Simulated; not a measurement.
**CHSi (doublet): inputs that go wrong at distance Si1–C2 = 3.840 Å**

3 inputs are run for CHSi (doublet) as typed; the log has to tell whether the result can be used and what must change.

Method: the settings change from run to run; program: unnamed code, Gaussian basis.

33 further runs of the same task are left out: 8 for a known fault of the program, 23 that didn't finish, 2 set aside as unsound or not needed.

## (1) What is computed

The geometry derives from a PBE0/def2-TZVP stationary point (not a proven minimum). One bond is set to the value named and the two fragments are kept rigid.

3 atoms, charge 0, spin multiplicity 2.

Atoms are counted from 1 here; the program's logs count them from 0.

Bond lengths: Si1–H3 1.500 Å.

Geometry (Å):

```xyz
3
CHSi
Si    0.0000    0.0000    0.7802
C     0.0000    0.0000   -3.0598
H     0.0000    0.0000    2.2797
```

## (2) Try 1

Input file in.yaml:

```yaml
crystal:
  periodic: [false, false, false]
  atoms:
    - {symbol: Si, position_ang: [0.000000, 0.000000, 0.780156]}
    - {symbol: C, position_ang: [0.000000, 0.000000, -3.059844]}
    - {symbol: H, position_ang: [0.000000, 0.000000, 2.279689]}
basis:
  gaussian: {orbitals: 6-31G}
magnetization: {spin_polarized: false, initial_magnetization: 1}
correlation: {method: ccsdt_q_b, electrons: all}
multiplicity: 3
output: {forces: true}
```

Launch:

```console
$ dft run in.yaml --threads 1 --pin off --events-out ev --progress --plain --max-ram 2393MiB
```

Output:

```text
Error: YAML parse error: error: line 11 column 1: unknown field `multiplicity`, expected one of crystal, accuracy, basis, kpoints, hamiltonian, magnetization, projection, total_charge, correlation, batch, efield, external_charges, scf, relax, neb, saddle, md, ramp, phonons, dielectric, real_time, elastic, magnetic_configurations, gw, evaluate, workflow, output, checkpoint, execution
  --> <input>:11:1
   |
 9 | magnetization: {spin_polarized: false, initial_magnetization: 1}
10 | correlation: {method: ccsdt_q_b, electrons: all}
11 | multiplicity: 3
   | ^ unknown field `multiplicity`, expected one of crystal, accuracy, basis, kpoints, hamiltonian, magnetization, projection, total_charge, correlation, batch, efield, external_charges, scf, relax, neb, saddle, md, ramp, phonons, dielectric, real_time, elastic, magnetic_configurations, gw, evaluate, workflow, output, checkpoint, execution
12 | output: {forces: true}
   |
```

Wall time 0.03 s (1 thread of Arm Neoverse V1, shared host).

**Diagnosis.** The run was refused. The input holds a key that the program doesn't read here. To mend it, remove it or spell it as the reference does.

## (3) Try 2

Input file in.yaml:

```yaml
crystal:
  periodic: [false, false, false]
  atoms:
    - {symbol: Si, position_ang: [0.000000, 0.000000, 0.780156]}
    - {symbol: C, position_ang: [0.000000, 0.000000, -3.059844]}
    - {symbol: H, position_ang: [0.000000, 0.000000, 2.279689]}
basis:
  gaussian: {orbitals: 6-31G}
magnetization: {spin_polarized: false, initial_magnetization: 1}
correlation: {active_space: {window: {electrons: 3, orbitals: 3}, states: [{multiplicity: 2, weights: [1, 1]}], root: 2}}
scf: {lower_state_search: full}
```

Same command.

Output:

```text
Error: the active space averages no state 2, counted from zero
```

It took 0.03 s on 1 thread of Arm Neoverse V1, shared host.

Diagnosis: The run was refused. The root asked for lies beyond the states averaged. Fix: average more states or name a lower root.

## (4) Try 3

Input file in.yaml:

```yaml
crystal:
  periodic: [false, false, false]
  atoms:
    - {symbol: Si, position_ang: [0.000000, 0.000000, 0.780156]}
    - {symbol: C, position_ang: [0.000000, 0.000000, -3.059844]}
    - {symbol: H, position_ang: [0.000000, 0.000000, 2.279689]}
basis:
  gaussian: {orbitals: def2-SVPD}
magnetization: {spin_polarized: false, initial_magnetization: 1}
correlation: {method: dmrg, electrons: outside_noble_gas}
output: {forces: true}
```

Launched as before.

Output:

```text
Error: YAML parse error: error: line 10 column 23: unknown variant `dmrg`, expected one of mp2, rpa, ccsd, ccsd_t, bccd, bccd_t, ccsdt, ccsdt_q, ccsdt_q_b, ccsdtq, fci, sc_nevpt2, fic_nevpt4_sd, fic_mrcisd_q, fic_mrcisd_q_relaxed
  --> <input>:10:23
   |
 8 |   gaussian: {orbitals: def2-SVPD}
 9 | magnetization: {spin_polarized: false, initial_magnetization: 1}
10 | correlation: {method: dmrg, electrons: outside_noble_gas}
   |                       ^ unknown variant `dmrg`, expected one of mp2, rpa, ccsd, ccsd_t, bccd, bccd_t, ccsdt, ccsdt_q, ccsdt_q_b, ccsdtq, fci, sc_nevpt2, fic_nevpt4_sd, fic_mrcisd_q, fic_mrcisd_q_relaxed
11 | output: {forces: true}
   |
```

Wall time 0.03 s (1 thread of Arm Neoverse V1, shared host).

**Diagnosis.** The run was refused. The method's name isn't one that the program knows. Fix: name one from the list in the message.

## (5) How the runs ended

```tsv
try	level	ended	cause	time
1	CCSDT(Q)/B on ROHF/6-31G	refused	the input holds a key that the program doesn't read here	0.03 s
2	CASSCF(3,3)/6-31G	refused	the root asked for lies beyond the states averaged	0.03 s
3	'dmrg'/def2-SVPD	refused	the method's name isn't one that the program knows	0.03 s
```

3 refused.
